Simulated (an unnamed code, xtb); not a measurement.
# Relaxing a trial structure of C2FO2−

The starting geometry of this gas-phase singlet was built from a drawn formula by distance geometry and a force field; its bonds are those of `O=C([O-])[C]F`.

```xyz
5

C     1.1034    0.8102   -0.6928
C     0.2123    0.3144   -1.8774
F    -0.6014   -0.1151   -2.8908
O     1.4532    1.9989   -0.6764
O     1.3904   -0.0484    0.1853
```

Task: Predict what it relaxes into with r2SCAN-D4/def2-SVPD.

Result: It keeps its bonds, and is `O=C([O-])[C]F`.

The energy falls by 2.58 eV over 23 steps:

| step | E − E(last) (eV) |
| --- | --- |
| 1 | 2.581 |
| 3 | 1.836 |
| 6 | 0.082 |
| 8 | 0.037 |
| 11 | 0.032 |
| 13 | 0.030 |
| 16 | 0.005 |
| 18 | 0.001 |
| 21 | 0.000 |
| 23 | 0.000 |

Final geometry (Å):

```tsv
atom	x (Å)	y (Å)	z (Å)
C	1.0566	0.9088	-0.8826
C	0.7924	0.0526	-2.0502
F	-0.5835	0.0626	-2.2367
O	1.2757	2.0896	-0.6246
O	1.0167	-0.1536	-0.1580
```

From the same start GFN2-xTB ends elsewhere, differing in C2–O5 (1.56 against 1.92 Å here).

The end wasn't checked by frequencies. Run with the unnamed code, 43 s on 2 threads of Arm Neoverse V1 (shared host).
